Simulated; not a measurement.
**CH3F (fluoromethane): levels of theory compared**

Aim: a comparison of 6 runs (UHF/STO-3G, BLYP/STO-3G, UB3LYP/STO-3G, UPBE0/STO-3G, CCSDT(Q)/STO-3G, UCCSD(T)/STO-3G) of CH3F (fluoromethane). 

Program for the calculation: unnamed code.

## 1. The system as given

CH3F has 5 atoms, charge 0, and is taken as a singlet. SMILES: `CF`. The H4–C1 distance was set to 1.366 Å, away from the relaxed value.

Bond lengths: C1–F2 1.376 Å, C1–H3 1.092 Å, C1–H5 1.092 Å. Angles: F2–C1–H3 109.1°, F2–C1–H5 109.1°, H3–C1–H5 109.9°. A long bond or contact: C1–H4 1.366 Å.

## 2. The energy at UHF/STO-3G (run 1)

molecule.yaml

```yaml
basis:
  gaussian: {orbitals: STO-3G}
crystal:
  periodic: [false, false, false]
  atoms:
    - {symbol: C, position_ang: [-0.037175, -0.157876, 0.202751]}
    - {symbol: F, position_ang: [1.107625, -0.901276, 0.026351]}
    - {symbol: H, position_ang: [-0.905175, -0.817676, 0.136951]}
    - {symbol: H, position_ang: [-0.104800, 0.796000, -0.772000]}
    - {symbol: H, position_ang: [-0.006275, 0.317724, 1.185651]}
magnetization: {spin_polarized: true, initial_magnetization: 0}
hamiltonian: {xc: hf}
accuracy: high
```

Command:

```bash
dft run molecule.yaml --threads 1 --pin off --max-ram 2610MiB --events-out events.jsonl --progress --plain --runs-dir runs
```

What it wrote:

```text
Warning: RAYON_NUM_THREADS=1 ignored (pool sized by the plan → 1); use --threads N
Functional definition: HF
  name "HF"
  exchange = exact_x
  correlation = 0
206 factors; integrals over basis functions are off by at most 2.5e-8 eV
mean field evaluation 1: about -3729.7062 eV, gradient 1.4e1 eV
mean field evaluation 2: about -3729.7924 eV, gradient 1.4e1 eV
mean field evaluation 4: about -3731.4307 eV, gradient 9.6e-1 eV
mean field evaluation 8: about -3731.4394 eV, gradient 4.0e-6 eV
mean field -3731.43940328 eV, -137.1278688099 hartree, gradient 9.8e-8 eV, S^2 0.000000; 0 other end points of the search recorded, 0 dependent functions left out
reference -3731.43940328 eV, -137.1278688099 hartree; 9, 9 occupied and 4, 4 virtual orbitals, 206 factors
Total energy: -3731.43940328 eV, -137.1278688099 hartree
```

It took 0.08 s on 1 thread of Arm Neoverse V1, shared host.

## 3. A single-point energy at BLYP/STO-3G (run 2)

run.yaml

```yaml
crystal:
  periodic: [false, false, false]
  atoms:
    - {symbol: C, position_ang: [-0.037175, -0.157876, 0.202751]}
    - {symbol: F, position_ang: [1.107625, -0.901276, 0.026351]}
    - {symbol: H, position_ang: [-0.905175, -0.817676, 0.136951]}
    - {symbol: H, position_ang: [-0.104800, 0.796000, -0.772000]}
    - {symbol: H, position_ang: [-0.006275, 0.317724, 1.185651]}
basis:
  gaussian:
    orbitals: STO-3G
hamiltonian:
  xc: {name: BLYP}
accuracy: high
```

Command:

```bash
dft run run.yaml --threads 1 --pin off --max-ram 2610MiB --events-out events.jsonl --progress --plain --runs-dir runs
```

What it wrote:

```text
Warning: RAYON_NUM_THREADS=1 ignored (pool sized by the plan → 1); use --threads N
Functional definition: BLYP
  name "BLYP"
  parameter beta = 0.0042
  parameter a = 0.04918
  parameter b = 0.132
  parameter c = 0.2533
  parameter d = 0.349
  exchange = b88_x(beta = beta)
  correlation = lyp_c(a = a, b = b, c = c, d = d)
206 factors; integrals over basis functions are off by at most 2.5e-8 eV
mean field evaluation 1: about -3747.0749 eV, gradient 9.6e0 eV
mean field evaluation 2: about -3746.8468 eV, gradient 1.3e1 eV
mean field evaluation 4: about -3747.3567 eV, gradient 3.5e-1 eV
mean field evaluation 8: about -3747.2896 eV, gradient 2.0e-3 eV
mean field evaluation 16: about -3747.2896 eV, gradient 9.4e-9 eV
mean field -3747.28957444 eV, -137.7103518566 hartree, gradient 9.4e-9 eV, S^2 0.000000; 0 other end points of the search recorded, 0 dependent functions left out
reference -3747.28960428 eV, -137.7103529531 hartree; 9, 9 occupied and 4, 4 virtual orbitals, 206 factors
Total energy: -3747.28960428 eV, -137.7103529531 hartree
```

Wall time 0.66 s (1 thread of Arm Neoverse V1, shared host).

## 4. The energy at UB3LYP/STO-3G (run 3)

run.yaml

```yaml
basis:
  gaussian: {orbitals: STO-3G}
crystal:
  periodic: [false, false, false]
  atoms:
    - symbol: C
      position_ang: [-0.037175, -0.157876, 0.202751]
    - symbol: F
      position_ang: [1.107625, -0.901276, 0.026351]
    - symbol: H
      position_ang: [-0.905175, -0.817676, 0.136951]
    - symbol: H
      position_ang: [-0.104800, 0.796000, -0.772000]
    - symbol: H
      position_ang: [-0.006275, 0.317724, 1.185651]
magnetization: {spin_polarized: true, initial_magnetization: 0}
hamiltonian: {xc: {name: B3LYP}}
accuracy: high
```

Command:

```bash
dft run run.yaml --threads 1 --pin off --max-ram 2610MiB --events-out events.jsonl --progress --plain --runs-dir runs
```

What it wrote:

```text
Warning: RAYON_NUM_THREADS=1 ignored (pool sized by the plan → 1); use --threads N
Functional definition: B3LYP
  name "B3LYP"
  parameter a0 = 0.2
  parameter ax = 0.72
  parameter ac = 0.81
  exchange = (1 - a0 - ax)*slater_x + ax*b88_x + a0*exact_x
  correlation = (1 - ac)*vwn_rpa_c + ac*lyp_c
206 factors; integrals over basis functions are off by at most 2.5e-8 eV
mean field evaluation 1: about -3748.3730 eV, gradient 8.9e0 eV
mean field evaluation 2: about -3748.3278 eV, gradient 9.9e0 eV
mean field evaluation 4: about -3748.8831 eV, gradient 1.2e-1 eV
mean field evaluation 8: about -3748.8478 eV, gradient 5.1e-4 eV
mean field -3748.84782645 eV, -137.7676165617 hartree, gradient 4.0e-8 eV, S^2 0.000000; 0 other end points of the search recorded, 0 dependent functions left out
reference -3748.84784839 eV, -137.7676173681 hartree; 9, 9 occupied and 4, 4 virtual orbitals, 206 factors
Total energy: -3748.84784839 eV, -137.7676173681 hartree
```

It took 1.2 s on 1 thread of Arm Neoverse V1, shared host; peak memory 0.11 GiB.

Runs 4 to 5 aren't shown in full; the table further down has their settings and results.

## 5. The energy at UCCSD(T)/STO-3G (run 6)

job.yaml

```yaml
crystal:
  periodic: [false, false, false]
  atoms:
    - {symbol: C, position_ang: [-0.037175, -0.157876, 0.202751]}
    - {symbol: F, position_ang: [1.107625, -0.901276, 0.026351]}
    - {symbol: H, position_ang: [-0.905175, -0.817676, 0.136951]}
    - {symbol: H, position_ang: [-0.104800, 0.796000, -0.772000]}
    - {symbol: H, position_ang: [-0.006275, 0.317724, 1.185651]}
basis:
  gaussian: {orbitals: STO-3G}
magnetization: {spin_polarized: true, initial_magnetization: 0}
correlation: {method: ccsd_t, frozen_orbitals: {C: 1, F: 1, H: 0}}
accuracy: high
scf: {omitted_lower_state_checks: [cluster_reference, increment]}
```

Command:

```bash
dft run job.yaml --threads 1 --pin off --max-ram 2610MiB --events-out events.jsonl --progress --plain --runs-dir runs
```

What it wrote (excerpt; [...] marks lines left out):

```text
Warning: RAYON_NUM_THREADS=1 ignored (pool sized by the plan → 1); use --threads N
Functional definition: HF
  name "HF"
[...]
206 factors; integrals over basis functions are off by at most 2.5e-8 eV
[...]
mean field -3731.43940328 eV, -137.1278688099 hartree, gradient 9.8e-8 eV, S^2 0.000000; 0 other end points of the search recorded, 0 dependent functions left out
2 core orbitals not correlated: weight in the atoms' cores, before any rotation towards them, 1.000 or more for the frozen orbitals, at most 0.000 for the correlated occupied ones
reference -3731.43940328 eV, -137.1278688099 hartree; 7, 7 occupied and 4, 4 virtual orbitals, 206 factors
second order -2.09868301 eV of doubles, -0.00000000 eV of singles
cycle   1  -2.61274911 eV  change   -5.1e-1 eV  update   6.0e-2
[...]
cycle  19  -2.91952592 eV  change   -1.0e-9 eV  update  3.8e-10
perturbative correction -0.03190318 eV, -0.0011724201 hartree
Total energy: -3734.39083237 eV, -137.2363318287 hartree
Checks for a lower state left out: cluster_reference, increment
```

Run time: 0.16 s. Hardware: 1 thread of Arm Neoverse V1, shared host.

## 6. Overview of the runs

| run | level | frozen core orbitals | energy (Eh) | wall time |
| --- | --- | --- | --- | --- |
| 1 | UHF/STO-3G | – | -137.127869 | 0.08 s |
| 2 | BLYP/STO-3G | – | -137.710353 | 0.66 s |
| 3 | UB3LYP/STO-3G | – | -137.767617 | 1.2 s |
| 4 | UPBE0/STO-3G | – | -137.646597 | 1.1 s |
| 5 | CCSDT(Q)/STO-3G | 2 | -137.236755 | 0.2 s |
| 6 | UCCSD(T)/STO-3G | 2 | -137.236332 | 0.16 s |

## 7. Outcome

| quantity | value |
| --- | --- |
| run 6: total energy | -137.23633 Eh |
| run 6: correlation energy (2 core orbitals frozen) | -108.5 mEh |
| run 6: (T) correction | -1.17 mEh |
| run 6: T1 diagnostic | 0.007 |

Below the UHF energy at the same shape and in the same basis (STO-3G): CCSDT(Q) -108.9 mEh; UCCSD(T) -108.5 mEh. Totals of different functionals can't be ranked against each other. In runs 1, 2, 3, 4, 5, 6 the basis is minimal, so dipoles, gaps and forces are rough. All runs together took 3.4 s, the longest 1.2 s.
